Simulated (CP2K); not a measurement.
# RM1 run of C3H4FN (SMILES C=NC(=C)F)

What is the energy difference between two shapes of C3H4FN at RM1? 

The calculation is run with CP2K 2026.2.

4 further runs of the same task are left out: 4 set aside as unsound or not needed.

## Step 1: The structure to begin with

C3H4FN: 9 atoms, total charge 0, spin state singlet. SMILES: `C=NC(=C)F`. The coordinates come from a GFN2-xTB relaxation. This is one conformer, not always the lowest.

Bond lengths: C1–N2 1.263 Å, N2–C3 1.361 Å, C3–C4 1.328 Å, C3–F5 1.369 Å, C1–H6 1.079 Å, C1–H7 1.091 Å, C4–H8 1.072 Å, C4–H9 1.074 Å. Angles: C1–N2–C3 122.8°, N2–C3–C4 123.2°, N2–C3–F5 117.6°, C4–C3–F5 119.1°, N2–C1–H6 117.6°, N2–C1–H7 124.9°, C3–C4–H8 119.7°, C3–C4–H9 121.1°, H6–C1–H7 117.6°, H8–C4–H9 119.2°.

## Step 2: A single-point energy at RM1

File calc.inp:

```
&GLOBAL
 PROJECT calc
 RUN_TYPE ENERGY
 PRINT_LEVEL MEDIUM
&END GLOBAL

&FORCE_EVAL
 METHOD QUICKSTEP
 &DFT
  &QS
   METHOD RM1
   EPS_DEFAULT 1.0E-10
   &SE
    &COULOMB
     CUTOFF [angstrom] 50
     RC_RANGE [angstrom] 0
    &END COULOMB
    &EXCHANGE
     CUTOFF [angstrom] 50
     RC_RANGE [angstrom] 0
    &END EXCHANGE
   &END SE
  &END QS
  &POISSON
   PERIODIC NONE
   POISSON_SOLVER ANALYTIC
  &END POISSON
  &SCF
   SCF_GUESS ATOMIC
   EPS_SCF 1.0E-07
   MAX_SCF 100
   ADDED_MOS 8
   &DIAGONALIZATION
    ALGORITHM STANDARD
   &END DIAGONALIZATION
   &MIXING
    METHOD DIRECT_P_MIXING
    ALPHA 0.4
   &END MIXING
  &END SCF
  &PRINT
   &MOMENTS
    PERIODIC F
    REFERENCE COM
    MAX_MOMENT 1
   &END MOMENTS
   &MO ON
    ENERGIES T
    OCCUPATION_NUMBERS T
    NDIGITS 6
    &EACH
     QS_SCF 0
    &END EACH
    ADD_LAST NUMERIC
   &END MO
   &HIRSHFELD OFF
   &END HIRSHFELD
  &END PRINT
 &END DFT
 &SUBSYS
  &CELL
   ABC 13.9 17.1 15.4
   PERIODIC NONE
  &END CELL
  &COORD
   C      0.332690     1.605850    -0.708340
   N     -0.146670     0.813750     0.150620
   C     -0.013610    -0.537510     0.063430
   C     -0.497210    -1.376110     0.972250
   F      0.651970    -1.041390    -1.021330
   H      0.176100     2.662860    -0.555160
   H      0.892480     1.301250    -1.593990
   H     -1.023260    -0.990940     1.823290
   H     -0.372490    -2.437770     0.869230
  &END COORD
  &TOPOLOGY
   &CENTER_COORDINATES
   &END CENTER_COORDINATES
  &END TOPOLOGY
 &END SUBSYS
&END FORCE_EVAL
```

On the command line:

```console
$ OMP_NUM_THREADS=1 cp2k.psmp calc.inp > calc.out
```

Output:

```text
CP2K| version string:                                       CP2K version 2026.2
[...]
 GLOBAL| Method name                                                        CP2K
[...]
 GLOBAL| Run type                                                         ENERGY
[...]
                             - Atoms:                                          9
[...]
                             - Spherical basis functions:                     24
[...]
 Number of electrons:                                                         28
[...]
     1 P_Mix/Diag. 0.40E+00    0.0     0.77238912       -34.2080145096 -3.42E+01
[...]
    18 DIIS/Diag.  0.36E-07    0.0     0.00000006       -41.4619601820 -4.76E-13
  *** SCF run converged in    18 steps ***
  Core-core repulsion energy [eV]:                           2083.57123964512584
  Core Hamiltonian energy [eV]:                             -1838.07688898844845
  Two-electron integral energy [eV]:                        -2747.46332923125237
  Electronic energy [eV]:                                   -3211.80855360407486
  Total energy [eV]:                                        -1128.23731395894902
  Atomic reference energy [eV]:                              1128.11627569929965
  Heat of formation [kcal/mol]:                                -2.79120879728032
[...]
 SE_DIPOLE| Moment [Debye]         -0.12921653      -0.71050411       0.21847865
 SE_DIPOLE| Derivative [a.u.]       0.00000000       0.00000000       0.00000000
 ENERGY| Total FORCE_EVAL ( QS ) energy [hartree]            -41.461960182047562
[...]
```

Wall time 1 s (1 thread of Intel Xeon Platinum 8488C (Sapphire Rapids), shared host); peak memory 0.18 GiB.

## Step 3: The distorted shape

File calc.inp:

```
&FORCE_EVAL
 METHOD QS
 &DFT
  CHARGE 0
  MULTIPLICITY 1
  # Quickstep
  &QS
   METHOD RM1
   EPS_DEFAULT 1.0E-10
   &SE
    &COULOMB
     CUTOFF [angstrom] 50
     RC_RANGE [angstrom] 0
    &END COULOMB
    &EXCHANGE
     CUTOFF [angstrom] 50
     RC_RANGE [angstrom] 0
    &END EXCHANGE
   &END SE
  &END QS
  # no periodic images
  &POISSON
   PERIODIC NONE
   POISSON_SOLVER ANALYTIC
  &END POISSON
  # SCF settings
  &SCF
   SCF_GUESS ATOMIC
   EPS_SCF 1.0E-07
   MAX_SCF 100
   ADDED_MOS 8
   &DIAGONALIZATION
    ALGORITHM STANDARD
   &END DIAGONALIZATION
   &MIXING
    METHOD DIRECT_P_MIXING
    ALPHA 0.4
   &END MIXING
  &END SCF
  # extra output
  &PRINT
   &MOMENTS
    PERIODIC F
    REFERENCE COM
    MAX_MOMENT 1
   &END MOMENTS
   &MO ON
    ENERGIES T
    OCCUPATION_NUMBERS T
    NDIGITS 6
    &EACH
     QS_SCF 0
    &END EACH
    ADD_LAST NUMERIC
   &END MO
   &HIRSHFELD OFF
   &END HIRSHFELD
  &END PRINT
 &END DFT
 # structure
 &SUBSYS
  # box in angstrom
  &CELL
   ABC [angstrom] 14 17.1 15.4
   PERIODIC NONE
  &END CELL
  &COORD
   C      0.356592     1.579029    -0.698012
   N     -0.114229     0.811909     0.108145
   C     -0.015502    -0.538534     0.057799
   C     -0.505937    -1.387618     0.945884
   F      0.621434    -1.050470    -1.015883
   H      0.191459     2.667644    -0.580019
   H      0.932523     1.296056    -1.572777
   H     -1.037908    -0.988441     1.828479
   H     -0.364532    -2.416456     0.881970
  &END COORD
  &TOPOLOGY
   &CENTER_COORDINATES
   &END CENTER_COORDINATES
  &END TOPOLOGY
 &END SUBSYS
&END FORCE_EVAL

&GLOBAL
 PROJECT calc
 RUN_TYPE ENERGY
 PRINT_LEVEL MEDIUM
&END GLOBAL
```

On the command line:

```console
$ OMP_NUM_THREADS=1 cp2k.psmp calc.inp > calc.out
```

Output:

```text
CP2K| version string:                                       CP2K version 2026.2
[...]
 GLOBAL| Method name                                                        CP2K
[...]
 GLOBAL| Run type                                                         ENERGY
[...]
                             - Atoms:                                          9
[...]
                             - Spherical basis functions:                     24
[...]
 Number of electrons:                                                         28
[...]
     1 P_Mix/Diag. 0.40E+00    0.0     0.76296102       -34.1164900721 -3.41E+01
[...]
    22 DIIS/Diag.  0.53E-07    0.0     0.00000006       -41.4509433946 -7.11E-14
  *** SCF run converged in    22 steps ***
  Core-core repulsion energy [eV]:                           2100.33119110420466
  Core Hamiltonian energy [eV]:                             -1839.48573780424749
  Two-electron integral energy [eV]:                        -2777.56597045141234
  Electronic energy [eV]:                                   -3228.26872302995343
  Total energy [eV]:                                        -1127.93753192574923
  Atomic reference energy [eV]:                              1128.11627569929965
  Heat of formation [kcal/mol]:                                 4.12192966619535
[...]
 SE_DIPOLE| Moment [Debye]         -0.14105690      -0.69858221       0.08078492
 SE_DIPOLE| Derivative [a.u.]       0.00000000       0.00000000       0.00000000
 ENERGY| Total FORCE_EVAL ( QS ) energy [hartree]            -41.450943394559644
[...]
```

Wall time 1.1 s (1 thread of Intel Xeon Platinum 8488C (Sapphire Rapids), shared host); peak memory 0.18 GiB.

## Step 4: Outcome

At RM1:

| quantity | value |
| --- | --- |
| first shape: total energy | -41.46196 Eh |
| first shape: dipole moment | 0.75 D |
| first shape: HOMO energy | -9.89 eV |
| first shape: LUMO energy | -0.18 eV |
| first shape: HOMO–LUMO gap | 9.72 eV |
| first shape: heat of formation | -2.8 kcal/mol |
| distorted shape: total energy | -41.45094 Eh |
| distorted shape: dipole moment | 0.72 D |
| distorted shape: HOMO energy | -9.99 eV |
| distorted shape: LUMO energy | -0.02 eV |
| distorted shape: HOMO–LUMO gap | 9.97 eV |
| distorted shape: heat of formation | 4.1 kcal/mol |
| energy change with the atoms displaced | 0.300 eV |

In words: With the atoms displaced the energy rises by 0.30 eV (6.9 kcal/mol). The first shape isn't relaxed at this level, so the change isn't measured from a minimum.
